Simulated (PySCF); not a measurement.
Species: C3H4S2.
Cartesian coordinates in Å at the GFN2-xTB level; atoms count from 1:
```
atom  x, y, z in Å
C1    -1.4040   -0.2802   -0.1329
S2    -0.3803    0.8487   -1.1283
C3     1.2337    0.6814   -0.4118
C4     1.5502   -0.0682    0.5954
S5     1.8737   -0.9931    1.8139
H6    -1.8036   -1.0494   -0.7869
H7    -2.2136    0.2938    0.3075
H8    -0.7934   -0.7261    0.6434
H9     1.9510    1.2993   -0.9254
```

Theory: PySCF 2.14.0, density-fitted response routines, TDDFT PBE0/def2-SVPD, vertical, gas phase, core orbitals frozen in the response.

Kohn–Sham orbitals with the atoms that hold most of them (Löwdin shares over 4%, at most four atoms; ? is withheld):

```json
{"orbital": "HOMO-3", "ε (eV)": "-9.76", "atoms": "S2 49%, C1 20%, C3 10%, C4 6%"}
{"orbital": "HOMO-2", "ε (eV)": "-9.21", "atoms": "S5 47%, C4 27%, S2 16%, C3 6%"}
{"orbital": "HOMO-1", "ε (eV)": "-8.13", "atoms": "?"}
{"orbital": "HOMO", "ε (eV)": "?", "atoms": "S2 33%, S5 27%, C3 17%, C4 16%"}
{"orbital": "LUMO", "ε (eV)": "-2.67", "atoms": "?"}
{"orbital": "LUMO+1", "ε (eV)": "0.20", "atoms": "C3 28%, C4 28%, S5 27%, S2 10%"}
{"orbital": "LUMO+2", "ε (eV)": "0.35", "atoms": "S2 51%, C1 15%, S5 9%, H8 6%"}
```

(1) Give the leading atoms of the LUMO.

(2) Give the leading atoms of the HOMO-1.

(3) What is the HOMO energy, and the HOMO–LUMO gap?

Results:

(1) S5 (bonded to C) 39%; C4 (bonded to C and S) 36%; S2 (bonded to 2 C) 11%; C3 (bonded to C, S and H) 9%. By element: sulfur 50%, carbon 45% or more.

(2) S2 (bonded to 2 C) 35%; S5 (bonded to C) 28%; C3 (bonded to C, S and H) 15%; C4 (bonded to C and S) 12%. By element: sulfur 63%, carbon 27% or more.

(3) ε(HOMO) = -5.83 eV; the gap is 3.17 eV (0.1163 hartree).

**Question.** The HOMO–LUMO gap is 3.17 eV. Where does the response calculation put the lowest singlet, and from which orbitals?

**Answer.** S1 is at 1.59 eV (f = 0.0001), 1.58 eV below the gap, made of HOMO→LUMO (99%). 

**Question.** One configuration dominates each of S1 and S2. Which, and how do the shares of the two leading atoms of either orbital change from the occupied to the empty one?

**Answer.** 
- S1 (1.59 eV, f 0.0001), HOMO→LUMO (99%): S2 33% → 11%, S5 27% → 39%, C4 16% → 36%
- S2 (3.97 eV, f 0.0003), HOMO-1→LUMO (98%): S2 35% → 11%, S5 28% → 39%, C4 12% → 36%

Löwdin shares depend on the basis, the more so with diffuse functions.

On one thread, x86-64 server, on a shared host, this took 11 s wall.

One conformer stands for the species.
